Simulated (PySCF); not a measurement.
Geometries of 4 isomers of C4H11N, from PySCF 2.14.0, PBE0-D3(BJ)/def2-SVP geometry optimisation, gas phase. One conformer each, no zero-point energy, no frequencies.

**Question.** Which isomer lies lowest at this level?
A.
```xyz
16
angstrom
C      2.249   -0.933    0.016
C      1.249    0.166   -0.305
C     -0.176   -0.183    0.091
N     -1.104    0.855   -0.284
C     -2.473    0.579    0.061
H      3.272   -0.640   -0.261
H      2.011   -1.861   -0.528
H      2.252   -1.173    1.091
H      1.546    1.098    0.211
H      1.260    0.399   -1.382
H     -0.205   -0.425    1.180
H     -0.477   -1.115   -0.424
H     -0.809    1.741    0.120
H     -2.830   -0.302   -0.499
H     -2.649    0.368    1.140
H     -3.116    1.426   -0.226
```
B.
```xyz
16
angstrom
C      1.971   -0.163   -0.490
N      0.619   -0.659   -0.546
C     -0.319   -0.037    0.371
C     -0.614    1.398   -0.049
C     -1.594   -0.865    0.408
H      2.415   -0.151    0.531
H      2.026    0.866   -0.879
H      2.619   -0.778   -1.132
H      0.618   -1.664   -0.389
H      0.099   -0.003    1.406
H     -1.006    1.414   -1.078
H     -1.358    1.855    0.621
H      0.287    2.028   -0.018
H     -2.333   -0.428    1.095
H     -2.040   -0.920   -0.598
H     -1.391   -1.895    0.746
```
C.
```xyz
16
angstrom
C      2.409   -0.276   -0.449
C      0.938   -0.562   -0.686
N      0.107    0.126    0.272
C     -1.310   -0.097    0.110
C     -2.113    0.664    1.147
H      2.692   -0.547    0.579
H      3.043   -0.839   -1.150
H      2.632    0.794   -0.588
H      0.677   -0.318   -1.742
H      0.752   -1.646   -0.581
H      0.304    1.125    0.246
H     -1.498   -1.181    0.221
H     -1.676    0.164   -0.910
H     -1.782    0.397    2.162
H     -1.986    1.753    1.028
H     -3.188    0.445    1.058
```
D.
```xyz
16
angstrom
C      1.323   -1.117   -0.891
C      0.746   -0.568    0.403
C     -0.207    0.614    0.237
C     -1.447    0.260   -0.568
N     -0.620    1.059    1.558
H      2.062   -1.908   -0.691
H      0.546   -1.554   -1.537
H      1.832   -0.330   -1.472
H      1.574   -0.246    1.059
H      0.212   -1.357    0.960
H      0.345    1.401   -0.329
H     -2.123    1.126   -0.647
H     -1.196   -0.053   -1.592
H     -2.000   -0.554   -0.072
H     -1.234    1.868    1.483
H      0.188    1.361    2.099
```

**Answer.** D. That is sec-butylamine, `CC[C@@H](C)N`, 5.1 kcal/mol below the next.

```csv
SMILES,atoms numbered as above,E (Eh),relative (kcal/mol),relative (kJ/mol),dipole (D)
CC[C@@H](C)N,[CH3:1][CH2:2][C@@H:3]([CH3:4])[NH2:5],-213.39561,0.0,0.0,1.23
CCNCC,[CH3:1][CH2:2][NH:3][CH2:4][CH3:5],-213.38744,5.1,21.4,0.80
CNC(C)C,[CH3:1][NH:2][CH:3]([CH3:4])[CH3:5],-213.38722,5.3,22.0,0.87
CCCNC,[CH3:1][CH2:2][CH2:3][NH:4][CH3:5],-213.38461,6.9,28.9,0.82
```

Cost: 4 timed runs behind this (PBE0-D3(BJ)/def2-SVP geometry optimisation; inputs of 16 atoms) took 31 to 62 s of wall time each, on one thread (processor not recorded).
